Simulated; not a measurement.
## Molecular dynamics of H2O2Si

input.yaml

```yaml
crystal:
  periodic: [false, false, false]
  atoms:
    - { symbol: O, position_ang: [-1.404231, -0.23179, -0.164917] }
    - { symbol: Si, position_ang: [0.172012, -0.341493, 0.295248] }
    - { symbol: O, position_ang: [1.340447, 0.606307, -0.194506] }
    - { symbol: H, position_ang: [-1.651359, 0.4705, -0.790452] }
    - { symbol: H, position_ang: [1.59313, -0.577124, 0.813228] }
basis:
  gaussian: { orbitals: def2-SVP }
hamiltonian:
  xc: b3lyp
md:
  timestep: 0.5
  n_steps: 200
  ensemble: nve
  temperature: 300.0
  initial_velocities: maxwell_boltzmann
  seed: 12435
```

Run as:

```bash
$ dft run input.yaml --threads 1 --pin off --max-ram 2048MiB --backend cpu --events-out ev --progress --plain --runs-dir out
```

It starts at the highest image of a converged band. Of that band: Neighbouring images differ by up to 1.7 eV, so the band resolves the path poorly. A vibrational analysis at the climbing image gives one clearly imaginary mode, 1381i cm⁻¹: a first-order saddle point.

Output, in part (one step line in 7, the closing report, with atoms numbered from 0):

```
md step     0: t =     0.00 fs  T =   300.0 K  F+E_penalty+E_count = -11997.59201233 eV  E_kin = 0.116334 eV  conserved = -11997.47567833 eV  (25 SCF iters)
md step     7: t =     3.50 fs  T =   332.2 K  F+E_penalty+E_count = -11997.60411537 eV  E_kin = 0.128820 eV  conserved = -11997.47529511 eV  (25 SCF iters)
md step    14: t =     7.00 fs  T =   911.1 K  F+E_penalty+E_count = -11997.82841010 eV  E_kin = 0.353310 eV  conserved = -11997.47510052 eV  (26 SCF iters)
md step    21: t =    10.50 fs  T =  2540.7 K  F+E_penalty+E_count = -11998.46083537 eV  E_kin = 0.985214 eV  conserved = -11997.47562181 eV  (25 SCF iters)
md step    28: t =    14.00 fs  T =  4662.3 K  F+E_penalty+E_count = -11999.28549263 eV  E_kin = 1.807961 eV  conserved = -11997.47753163 eV  (24 SCF iters)
md step    35: t =    17.50 fs  T =  5142.1 K  F+E_penalty+E_count = -11999.47162333 eV  E_kin = 1.994022 eV  conserved = -11997.47760089 eV  (24 SCF iters)
md step    42: t =    21.00 fs  T =  3888.5 K  F+E_penalty+E_count = -11998.98473124 eV  E_kin = 1.507880 eV  conserved = -11997.47685119 eV  (27 SCF iters)
md step    49: t =    24.50 fs  T =  2003.1 K  F+E_penalty+E_count = -11998.25280050 eV  E_kin = 0.776777 eV  conserved = -11997.47602348 eV  (27 SCF iters)
md step    56: t =    28.00 fs  T =   796.2 K  F+E_penalty+E_count = -11997.78355287 eV  E_kin = 0.308734 eV  conserved = -11997.47481909 eV  (29 SCF iters)
md step    63: t =    31.50 fs  T =  2282.7 K  F+E_penalty+E_count = -11998.36149670 eV  E_kin = 0.885188 eV  conserved = -11997.47630825 eV  (27 SCF iters)
md step    70: t =    35.00 fs  T =  4159.6 K  F+E_penalty+E_count = -11999.09083259 eV  E_kin = 1.613002 eV  conserved = -11997.47783032 eV  (28 SCF iters)
md step    77: t =    38.50 fs  T =  3999.5 K  F+E_penalty+E_count = -11999.02746032 eV  E_kin = 1.550929 eV  conserved = -11997.47653153 eV  (25 SCF iters)
md step    84: t =    42.00 fs  T =  3580.8 K  F+E_penalty+E_count = -11998.86497546 eV  E_kin = 1.388578 eV  conserved = -11997.47639785 eV  (24 SCF iters)
md step    91: t =    45.50 fs  T =  3012.5 K  F+E_penalty+E_count = -11998.64544919 eV  E_kin = 1.168178 eV  conserved = -11997.47727073 eV  (24 SCF iters)
md step    98: t =    49.00 fs  T =  1421.1 K  F+E_penalty+E_count = -11998.02589927 eV  E_kin = 0.551087 eV  conserved = -11997.47481256 eV  (26 SCF iters)
md step   105: t =    52.50 fs  T =  1350.8 K  F+E_penalty+E_count = -11998.00038877 eV  E_kin = 0.523826 eV  conserved = -11997.47656290 eV  (25 SCF iters)
md step   112: t =    56.00 fs  T =  1567.1 K  F+E_penalty+E_count = -11998.08308177 eV  E_kin = 0.607690 eV  conserved = -11997.47539147 eV  (27 SCF iters)
md step   119: t =    59.50 fs  T =  3094.8 K  F+E_penalty+E_count = -11998.67598926 eV  E_kin = 1.200096 eV  conserved = -11997.47589300 eV  (26 SCF iters)
md step   126: t =    63.00 fs  T =  5171.4 K  F+E_penalty+E_count = -11999.48324247 eV  E_kin = 2.005352 eV  conserved = -11997.47789025 eV  (24 SCF iters)
md step   133: t =    66.50 fs  T =  4941.8 K  F+E_penalty+E_count = -11999.39374441 eV  E_kin = 1.916337 eV  conserved = -11997.47740754 eV  (28 SCF iters)
md step   140: t =    70.00 fs  T =  2924.5 K  F+E_penalty+E_count = -11998.60974320 eV  E_kin = 1.134065 eV  conserved = -11997.47567800 eV  (25 SCF iters)
md step   147: t =    73.50 fs  T =  1586.2 K  F+E_penalty+E_count = -11998.09030238 eV  E_kin = 0.615086 eV  conserved = -11997.47521664 eV  (28 SCF iters)
md step   154: t =    77.00 fs  T =  1968.5 K  F+E_penalty+E_count = -11998.23854728 eV  E_kin = 0.763357 eV  conserved = -11997.47518979 eV  (30 SCF iters)
md step   161: t =    80.50 fs  T =  3867.3 K  F+E_penalty+E_count = -11998.97687544 eV  E_kin = 1.499669 eV  conserved = -11997.47720603 eV  (28 SCF iters)
md step   168: t =    84.00 fs  T =  4388.4 K  F+E_penalty+E_count = -11999.17931441 eV  E_kin = 1.701741 eV  conserved = -11997.47757305 eV  (24 SCF iters)
md step   175: t =    87.50 fs  T =  3025.8 K  F+E_penalty+E_count = -11998.64925636 eV  E_kin = 1.173363 eV  conserved = -11997.47589299 eV  (26 SCF iters)
md step   182: t =    91.00 fs  T =  2334.8 K  F+E_penalty+E_count = -11998.38139678 eV  E_kin = 0.905370 eV  conserved = -11997.47602674 eV  (25 SCF iters)
md step   189: t =    94.50 fs  T =  1817.2 K  F+E_penalty+E_count = -11998.18233073 eV  E_kin = 0.704664 eV  conserved = -11997.47766663 eV  (25 SCF iters)
md step   196: t =    98.00 fs  T =  1432.7 K  F+E_penalty+E_count = -11998.03083512 eV  E_kin = 0.555586 eV  conserved = -11997.47524865 eV  (25 SCF iters)
md step   200: t =   100.00 fs  T =  2585.4 K  F+E_penalty+E_count = -11998.48074599 eV  E_kin = 1.002560 eV  conserved = -11997.47818559 eV  (26 SCF iters)
Total energy: -11998.48092680 eV, -440.9360411974 hartree
Atom 0 at    -1.386019    -0.219988    -0.247594 Å, force     0.592843    -1.483013    -0.084004 eV/Å
Atom 1 at     0.200315    -0.313606     0.258862 Å, force     0.143481    -0.111966     0.351823 eV/Å
Atom 2 at     1.293251     0.668548    -0.060590 Å, force     0.986509     2.242166    -1.145200 eV/Å
Atom 3 at    -1.588053    -0.975503    -0.851242 Å, force    -0.212653     0.655249     0.491524 eV/Å
Atom 4 at     1.201280    -1.083329     1.074557 Å, force    -1.510180    -1.302436     0.385856 eV/Å
Dipole moment:    -0.544012    -0.775613    -0.005749 e Å
```

All steps were run. The conserved energy stayed within 0.5 meV per atom of its start (net change -0.5 meV per atom), so the integration is sound. The system heated up, since it started high on the potential surface and ran downhill. A run of 0.1 ps of so small a system gives no equilibrium averages. The orbitals stay closed-shell, which can raise the energy where a bond breaks towards radicals; this wasn't checked here.

The step under study would form Si2–H5 and break O3–H5. These pairs go: Si2–H5 1.53 → 1.50 Å, O3–H5 1.57 → 2.09 Å. In the last frame they stand as after the step (other bonds may differ from the relaxed reactants and products). It ends as one piece, H2O2Si. Pairs count as bonded within 1.25 times the sum of covalent radii (0.12 Å more for H–H).

Last frame:

```xyz
5
Properties=species:S:1:pos:R:3
O -1.386 -0.220 -0.248
Si 0.200 -0.314 0.259
O 1.293 0.668 -0.061
H -1.588 -0.976 -0.851
H 1.201 -1.083 1.075
```

Time of the run: 3.1 min on 1 thread of Arm Neoverse V2, on a shared host, peak memory 0.098 GiB.
